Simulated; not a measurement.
# BSiH₂ (doublet): from Hartree-Fock to the top rungs at distance Si1–H4 = 1.833 Å, cc-pVDZ

How much of the correlation energy of BSiH₂ (doublet) does each wave-function method recover here?

Method: cc-pVDZ, core rule «outside noble gas», up to 6 orbitals frozen; program: unnamed code, Gaussian basis.

To be run: UHF; CCSD(T) on ROHF; CCSD(T) on UHF; BCCD(T) on ROHF; CISD; CCSDT(Q) on ROHF; CCSDT(Q) on UHF; CASSCF and MRCISD+Q, 3 electrons in 3 orbitals; CASSCF and NEVPT2, 3 electrons in 3 orbitals; CASSCF and MRCISD+Q, 9 electrons in 10 orbitals; CASSCF and NEVPT2, 9 electrons in 10 orbitals.

19 further runs of the same task are left out: 1 for a mislabelled method, 11 that didn't finish, 7 set aside as unsound or not needed.

### Step 1. What is computed

The geometry derives from a PBE0/def2-TZVP stationary point (not a proven minimum). One bond is set to the value named and the two fragments are kept rigid.

4 atoms, charge 0, spin multiplicity 2.

Atoms are counted from 1 here; the program's logs count them from 0.

Bond lengths: Si1–B2 1.954 Å, Si1–H3 1.501 Å. Angles: B2–Si1–H3 102.8°.

### Step 2. UHF

in.yaml

```yaml
crystal:
  periodic: [false, false, false]
  atoms:
    - {symbol: Si, position_ang: [-0.089335, -0.006580, 0.492077]}
    - {symbol: B, position_ang: [0.084139, -0.006581, -1.454067]}
    - {symbol: H, position_ang: [0.705440, -1.213418, 0.897495]}
    - {symbol: H, position_ang: [0.881344, 1.467361, 0.987222]}
basis:
  gaussian: {orbitals: cc-pVDZ}
magnetization: {spin_polarized: true, initial_magnetization: 1}
hamiltonian: {xc: hf}
output: {orbitals: {seedname: orbitals}}
```

Launch:

```console
$ dft run in.yaml --threads 1 --pin off --events-out ev --progress --plain --max-ram 2393MiB
```

The runs that follow: CCSD(T) on ROHF; CCSD(T) on UHF; BCCD(T) on ROHF; CISD; CCSDT(Q) on ROHF; CCSDT(Q) on UHF; CASSCF and MRCISD+Q, 3 electrons in 3 orbitals; CASSCF and NEVPT2, 3 electrons in 3 orbitals; CASSCF and MRCISD+Q, 9 electrons in 10 orbitals; CASSCF and NEVPT2, 9 electrons in 10 orbitals.

Q: Predict the results of all the runs planned. Wanted: RCCSDT(Q) below the RHF energy; RMP2 from RCCSDT(Q); UMP2 from RCCSDT(Q); RCCSD from RCCSDT(Q); RCCSD(T) from RCCSDT(Q); UCCSD(T) from RCCSDT(Q); UCCSDT(Q) from RCCSDT(Q); NEVPT2 pair from RCCSDT(Q); MRCISD+Q pair from RCCSDT(Q).

**Answer**, as computed:

```
                         quantity                                        value
   RCCSDT(Q) below the RHF energy                                   -5.7922 eV
              RMP2 from RCCSDT(Q)                                  +1489.0 meV
              UMP2 from RCCSDT(Q)                                  +1793.9 meV
             RCCSD from RCCSDT(Q)                                   +348.2 meV
          RCCSD(T) from RCCSDT(Q)                                    +73.2 meV
          UCCSD(T) from RCCSDT(Q)                                   +123.0 meV
         UCCSDT(Q) from RCCSDT(Q)                                     -5.5 meV
       NEVPT2 pair from RCCSDT(Q)                                  +1330.9 meV
     MRCISD+Q pair from RCCSDT(Q)                                   +119.2 meV
    NEVPT2 valence from RCCSDT(Q)                                   +785.3 meV
levels within 1 kcal/mol (43 meV)  RCCSDT, UCCSDT, UCCSDT(Q), MRCISD+Q valence
                    T1 diagnostic                                        0.047
   effectively unpaired electrons                                         1.22
```

In words: RCCSD(T) lands +73.2 meV from the yardstick (1.3 % of the correlation energy). CCSD(T) misses by +73.2 meV on the restricted determinant and by +123.0 meV on the unrestricted one; the two need not hold the same state or core. The occupations show some static correlation. Of the multireference levels listed MRCISD+Q valence comes nearest in total energy (+38.8 meV), which doesn't show that its space is the better one. These misses are within one basis, not against nature; the frozen cores of restricted and unrestricted runs differ, which can shift their rows.

Run times: 11 timed runs behind this (inputs of 4 atoms) took 0.69 to 32 s of wall time each (median 6 s), on one thread of Arm Neoverse V1. Among them: BCCD(T)/cc-pVDZ, 4.4 s; CCSD(T)/cc-pVDZ (2 runs), 6 to 7 s each; CCSDT(Q)/cc-pVDZ (2 runs), 31 to 32 s each. Each time covers all that its run computed. The hosts were shared with other jobs. The program was a development build.
